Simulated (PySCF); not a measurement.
# One shape, several levels: H3NO (hydroxylamine)

Aim: a comparison of 6 runs (HF/3-21G, B3LYP/def2-TZVPP, CAM-B3LYP/def2-TZVPP, PBE0/def2-TZVPP, r2SCAN/def2-TZVPP, wB97X/def2-TZVPP) of H3NO (hydroxylamine). The job is set up through a Python script.

The results are computed with PySCF 2.14.0.

2 further runs of the same task are left out: 2 set aside as unsound or not needed.

### Step 1. The system as given

H3NO: 5 atoms, total charge 0, spin state singlet. As SMILES, `NO`. Geometry: relaxed at GFN2-xTB. This is one conformer, not always the lowest.

Bond lengths: N1–O2 1.432 Å, N1–H3 1.020 Å, N1–H4 1.020 Å, O2–H5 0.966 Å. Angles: N1–O2–H5 105.0°, O2–N1–H3 105.6°, O2–N1–H4 105.6°, H3–N1–H4 107.4°.

### Step 2. A single-point energy at HF/3-21G (run 1)

job.py reads:

```python
from pyscf import gto

system = gto.M(
    atom='''
N     -0.178910    -0.366440    -0.312920
O      0.371730     0.674250     0.501760
H     -0.161770    -1.206140     0.265260
H     -1.156690    -0.114310    -0.454620
H      1.125640     1.012630     0.000530
''',
    basis='3-21g',
    charge=0,
    verbose=3,
    max_memory=1860,
)

hf = system.RHF()
hf.conv_tol = 1e-10
hf.kernel()
if not hf.converged:
    hf = hf.newton().run(hf.mo_coeff, hf.mo_occ)

e_final = hf.e_tot
print(f'total energy: {e_final:.8f} hartree')
```

Run with:

```
$ OMP_NUM_THREADS=1 python job.py
```

The program printed:

```text
converged SCF energy = -130.255247829157
total energy: -130.25524783 hartree
```

It took 0.56 s on 1 thread of Arm Neoverse V2, shared host; peak memory 0.12 GiB.

### Step 3. A single-point energy at B3LYP/def2-TZVPP (run 2)

calc.py reads:

```python
from pyscf import gto, dft

mol = gto.M(
    atom='''
N     -0.178910    -0.366440    -0.312920
O      0.371730     0.674250     0.501760
H     -0.161770    -1.206140     0.265260
H     -1.156690    -0.114310    -0.454620
H      1.125640     1.012630     0.000530
''',
    verbose=4,
    basis='def2-tzvpp',
    max_memory=1860,
)

mf = dft.RKS(mol)
mf.xc = 'b3lyp'
mf.conv_tol = 1e-10
mf.grids.level = 5
mf.kernel()
if not mf.converged:
    mf = mf.newton().run(mf.mo_coeff, mf.mo_occ)

etot = mf.e_tot
print('E(%s) = %.9f' % ('B3LYP', etot))
```

Run with:

```
$ OMP_NUM_THREADS=1 python calc.py
```

The program printed:

```text
PySCF version 2.14.0

[... 71 lines left out ...]
converged SCF energy = -131.780989458023
E(B3LYP) = -131.780989458
```

Run time: 9.3 s. Hardware: 1 thread of Arm Neoverse V2, shared host; peak memory 0.51 GiB.

Runs 3 to 4 aren't shown in full; the table further down has their settings and results.

### Step 4. A single-point energy at r2SCAN/def2-TZVPP (run 5)

job.py reads:

```python
# hydroxylamine
from pyscf import gto, dft

mol = gto.Mole()
mol.atom = [
    ('N', (-0.178910, -0.366440, -0.312920)),
    ('O', (0.371730, 0.674250, 0.501760)),
    ('H', (-0.161770, -1.206140, 0.265260)),
    ('H', (-1.156690, -0.114310, -0.454620)),
    ('H', (1.125640, 1.012630, 0.000530)),
]
mol.max_memory = 1860
mol.basis = 'def2-tzvpp'
mol.verbose = 3
mol.charge = 0
mol.build()

calc0 = dft.RKS(mol, xc='r2scan')
calc0.grids.level = 5
calc0.conv_tol = 1e-10
calc0.kernel()
if not calc0.converged:
    calc0 = calc0.newton().run(calc0.mo_coeff, calc0.mo_occ)

e_final = calc0.e_tot
print(f'total energy: {e_final:.8f} hartree')
```

Run with:

```
$ OMP_NUM_THREADS=1 python job.py
```

The program printed:

```text
converged SCF energy = -131.70585188618
total energy: -131.70585189 hartree
```

Wall time 20 s (1 thread of Arm Neoverse V2, shared host); peak memory 0.56 GiB.

### Step 5. A single-point energy at wB97X/def2-TZVPP (run 6)

calc.py reads:

```python
# hydroxylamine
from pyscf import gto, dft

system = gto.M(
    atom=[
    ('N', (-0.178910, -0.366440, -0.312920)),
    ('O', (0.371730, 0.674250, 0.501760)),
    ('H', (-0.161770, -1.206140, 0.265260)),
    ('H', (-1.156690, -0.114310, -0.454620)),
    ('H', (1.125640, 1.012630, 0.000530)),
],
    basis='def2-tzvpp',
    spin=0,
    verbose=4,
    max_memory=1860,
)

mf = dft.RKS(system, xc='wb97x')
mf.conv_tol = 1e-10
mf.grids.level = 5
mf.kernel()
if not mf.converged:
    mf = mf.newton().run(mf.mo_coeff, mf.mo_occ)

e_tot = mf.e_tot
print('E(%s) = %.9f' % ('WB97X', e_tot))
```

Run with:

```
$ OMP_NUM_THREADS=1 python calc.py
```

The program printed:

```text
PySCF version 2.14.0

[... 72 lines left out ...]
converged SCF energy = -131.74241795793
E(WB97X) = -131.742417958
```

Run time: 14 s. Hardware: 1 thread of Arm Neoverse V2, shared host; peak memory 0.51 GiB.

### Step 6. The series

```tsv
run	level	integration grid	energy (Eh)	dipole moment (D)	HOMO energy (eV)	LUMO energy (eV)	wall time
1	HF/3-21G	–	-130.255248	0.77	-10.91	7.41	0.56 s
2	B3LYP/def2-TZVPP	5	-131.780989	0.57	-7.13	0.77	9.3 s
3	CAM-B3LYP/def2-TZVPP	5	-131.729410	0.60	-8.91	1.87	15 s
4	PBE0/def2-TZVPP	5	-131.632240	0.56	-7.37	1.19	9 s
5	r2SCAN/def2-TZVPP	5	-131.705852	0.54	-6.06	1.12	20 s
6	wB97X/def2-TZVPP	5	-131.742418	0.59	-9.95	3.33	14 s
```

### Step 7. Results

```
            quantity          value
 run 6: total energy  -131.74242 Eh
run 6: dipole moment         0.59 D
  run 6: HOMO energy       -9.95 eV
  run 6: LUMO energy        3.33 eV
run 6: HOMO–LUMO gap       13.29 eV
```

**Reading.** The dipole moment (its size) runs from 0.54 D (r2SCAN/def2-TZVPP) to 0.77 D (HF/3-21G). The two ends differ in method and basis. The HOMO–LUMO gap runs from 7.18 eV (r2SCAN/def2-TZVPP) to 18.32 eV (HF/3-21G). Totals of different functionals can't be ranked against each other. All runs together took 68 s, the longest 20 s.
